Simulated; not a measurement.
An input meant for diborane mono Me (CH8B2) (charge 0, singlet).

```yaml
crystal:
  periodic: [false, false, false]
  atoms:
    - {symbol: B, position_ang: [-0.367640, 0.447661, 0.017837]}
    - {symbol: C, position_ang: [-0.961932, -0.836460, 0.698598]}
    - {symbol: H, position_ang: [-0.986288, 1.468647, -0.039907]}
    - {symbol: H, position_ang: [0.845453, 0.755550, 0.494821]}
    - {symbol: B, position_ang: [1.247841, 0.471495, -0.706459]}
    - {symbol: H, position_ang: [1.650241, 1.471953, -1.210491]}
    - {symbol: H, position_ang: [1.898031, -0.527389, -0.669859]}
    - {symbol: H, position_ang: [0.085850, 0.198741, -1.217417]}
    - {symbol: H, position_ang: [-1.896188, -1.127464, 0.207552]}
    - {symbol: H, position_ang: [-1.226306, -0.626063, 1.739885]}
    - {symbol: H, position_ang: [-0.289061, -1.696671, 0.685450]}
basis:
  gaussian: {orbitals: STO-3G}
magnetization: {spin_polarized: true, initial_magnetization: 6}
hamiltonian: {xc: {name: CAM-B3LYP}, dispersion: d3bj}
scf: {omitted_lower_state_checks: [starts]}
output: {forces: true}
```

```sh
$ dft run in.yaml --threads 4 --pin off --events-out ev --progress --plain --max-ram 3916MiB
```

Shortened log:

```
Functional definition: CAM-B3LYP
316 factors; integrals over basis functions are off by at most 1.3e-4 eV
156 factors; integrals over basis functions are off by at most 2.4e-6 eV
mean field evaluation 1: about -2446.0741 eV, gradient 1.6e1 eV
mean field evaluation 2: about -2440.4825 eV, gradient 3.2e1 eV
mean field evaluation 4: about -2449.2050 eV, gradient 2.8e0 eV
mean field evaluation 8: about -2449.4332 eV, gradient 2.7e-1 eV
mean field evaluation 16: about -2449.4411 eV, gradient 7.0e-3 eV
mean field evaluation 32: about -2449.4411 eV, gradient 2.1e-5 eV
mean field -2449.44108578 eV, -90.0152996116 hartree, gradient 2.1e-5 eV, S^2 12.001209; 0 other end points of the search recorded, 0 dependent functions left out
reference -2449.44116674 eV, -90.0153025870 hartree; 15, 9 occupied and 8, 14 virtual orbitals, 316 factors
Total energy: -2449.56010176 eV, -90.0196733682 hartree
Atom 0 at    -0.367640     0.447661     0.017837 Å, force   -12.130244    -2.597398     6.219739 eV/Å
Atom 1 at    -0.961932    -0.836460     0.698598 Å, force    -3.576775    -1.131687     1.922484 eV/Å
Atom 2 at    -0.986288     1.468647    -0.039907 Å, force    -0.583331     3.204393    -0.783922 eV/Å
Atom 3 at     0.845453     0.755550     0.494821 Å, force     4.031209     3.551143     9.202587 eV/Å
Atom 4 at     1.247841     0.471495    -0.706459 Å, force    15.833767     0.947246    -7.323475 eV/Å
Atom 5 at     1.650241     1.471953    -1.210491 Å, force     0.162206     1.284112    -0.488063 eV/Å
Atom 6 at     1.898031    -0.527389    -0.669859 Å, force    -0.610461    -0.762643     0.520470 eV/Å
Atom 7 at     0.085850     0.198741    -1.217417 Å, force    -4.258132    -2.511064    -9.445370 eV/Å
Atom 8 at    -1.896188    -1.127464     0.207552 Å, force    -0.592420    -0.532602    -0.755835 eV/Å
Atom 9 at    -1.226306    -0.626063     1.739885 Å, force     0.207087     0.061842     1.092432 eV/Å
Atom 10 at    -0.289061    -1.696671     0.685450 Å, force     1.517094    -1.513342    -0.161046 eV/Å
Dipole moment:    -0.269976    -0.066577     0.140951 e Å
Checks for a lower state left out: starts
```

Q: Something in this input is off. What?

A: The spin is set far too high (6 unpaired electrons typed, 0 in the singlet as meant). The calculation finished and met its thresholds. The result belongs to that input, not to the species as meant.

Timing: the calculation behind this (11 atoms in its input) took 0.8 s of wall time on 4 threads of Arm Neoverse V1. The host was shared with other jobs. The program was a development build.
